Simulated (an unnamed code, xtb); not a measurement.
**Two isomers of C3H6S2**

Structure a: `CSC(C)=S`, a singlet. Structure b: `CC(=S)CS`, a singlet. Both are isolated molecules in the gas phase, relaxed with r2SCAN-D4/def2-SVP; the shapes shown needn't be the lowest conformers.

a (Å):

```xyz
11

C    -3.1243   -0.1093   -0.8652
C    -0.7361    0.2854    0.4897
C     0.7697    0.2546    0.5312
S    -1.3392   -0.2332   -1.0640
S    -1.6609    0.7537    1.7623
H    -3.4568   -0.7622   -0.0453
H    -3.4047    0.9275   -0.6296
H    -3.5671   -0.4257   -1.8199
H     1.0986   -0.4049    1.3491
H     1.2161   -0.0921   -0.4138
H     1.1485    1.2630    0.7600
```

b (Å):

```yaml
atoms:
  - { symbol: C, position_ang: [-0.0323, 1.5206, -0.9784] }
  - { symbol: C, position_ang: [0.4469, 0.1882, -0.4916] }
  - { symbol: C, position_ang: [0.5050, 0.0181, 1.0037] }
  - { symbol: S, position_ang: [0.8728, -1.0397, -1.4859] }
  - { symbol: S, position_ang: [-1.1817, -0.2937, 1.6645] }
  - { symbol: H, position_ang: [-0.2013, 1.5185, -2.0619] }
  - { symbol: H, position_ang: [-0.9567, 1.8084, -0.4502] }
  - { symbol: H, position_ang: [0.7246, 2.2890, -0.7355] }
  - { symbol: H, position_ang: [1.1765, -0.8038, 1.2864] }
  - { symbol: H, position_ang: [0.8274, 0.9478, 1.5029] }
  - { symbol: H, position_ang: [-1.3606, -1.4478, 0.9812] }
```

Runs give these differences E(b) − E(a): GFN2-xTB +0.196 eV; HF/STO-3G +0.541 eV (at GFN2-xTB geometries); r2SCAN-D4/def2-SVP//GFN2-xTB +0.398 eV.

Problem. Estimate E(b) − E(a) at the level CCSD(T)/def2-SVP + ΔMP2/def2-TZVPP.

Solution. Calculated at CCSD(T)/def2-SVP + ΔMP2/def2-TZVPP: E(b) − E(a) = +0.289 eV, so structure a lies lower.

Level by level:

```json
{"level": "GFN2-xTB", "geometry": "GFN2-xTB", "E(b) − E(a) (eV)": "+0.196", "departure from the last row (eV)": "−0.093", "job, with rough time for the two": "optimisation"}
{"level": "HF/STO-3G", "geometry": "GFN2-xTB", "E(b) − E(a) (eV)": "+0.541", "departure from the last row (eV)": "+0.251", "job, with rough time for the two": "single point, 0.54 s"}
{"level": "r2SCAN-D4/def2-SVP//GFN2-xTB", "geometry": "GFN2-xTB", "E(b) − E(a) (eV)": "+0.398", "departure from the last row (eV)": "+0.109", "job, with rough time for the two": "single point, 4.2 s"}
{"level": "r2SCAN-D4/def2-SVP", "geometry": "r2SCAN-D4/def2-SVP", "E(b) − E(a) (eV)": "+0.414", "departure from the last row (eV)": "+0.124", "job, with rough time for the two": "optimisation, 1.7 min"}
{"level": "HF/def2-SVP", "geometry": "r2SCAN-D4/def2-SVP", "E(b) − E(a) (eV)": "+0.108", "departure from the last row (eV)": "−0.182", "job, with rough time for the two": "part of the CCSD(T) run"}
{"level": "MP2/def2-SVP", "geometry": "r2SCAN-D4/def2-SVP", "E(b) − E(a) (eV)": "+0.241", "departure from the last row (eV)": "−0.049", "job, with rough time for the two": "part of the CCSD(T) run"}
{"level": "CCSD(T)/def2-SVP", "geometry": "r2SCAN-D4/def2-SVP", "E(b) − E(a) (eV)": "+0.176", "departure from the last row (eV)": "−0.113", "job, with rough time for the two": "single point"}
{"level": "CCSD(T)/def2-SVP + ΔMP2/def2-TZVPP", "geometry": "r2SCAN-D4/def2-SVP", "E(b) − E(a) (eV)": "+0.289", "departure from the last row (eV)": "", "job, with rough time for the two": "single point, 34 s"}
```

As drawn, b has 1 C–C, 1 S–H in place of 1 C–S, 1 C–H.

The levels shown agree on the order. The largest departure from CCSD(T)/def2-SVP + ΔMP2/def2-TZVPP is that of HF/STO-3G, 0.251 eV. The last row adds to CCSD(T) the change of the MP2 difference between the two basis sets, here +0.113 eV.

With harmonic frequencies from r2SCAN-D4/def2-SVP (ideal gas, rigid rotor, one conformer each, 298.15 K, 1 atm): on the last row, ΔE + ΔZPE = +0.257 eV. A mode under 50 cm⁻¹ makes harmonic enthalpies and free energies unreliable, so none is given.

The correlated steps freeze 13 core orbitals. Run with the unnamed code, xtb 6.7.1; the last row on 2 threads of AMD EPYC 7R43 64-Core Processor (Zen 3) on a shared host.
